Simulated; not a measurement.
fcc Pb

Computed with PBE (plane waves, PAW).

Settings: plane-wave cutoff 500 eV, 12×8×1 k mesh (along the axes of the cell as run), Fermi–Dirac smearing 0.1 eV, scalar-relativistic PAW data made under PBE.

Cell: relaxed at this level.

* **surface energy of the (310) face**: 0.34 J/m²
* **work function of the (310) face**: 3.73 eV

The slab of 20 atoms is relaxed and unreconstructed.

Spin–orbit coupling is not included; it can shift volumes and moduli of such heavy elements.

The computed numbers hold no vibrational or temperature effects.

It cost very roughly 3 core-hours of CPU time.
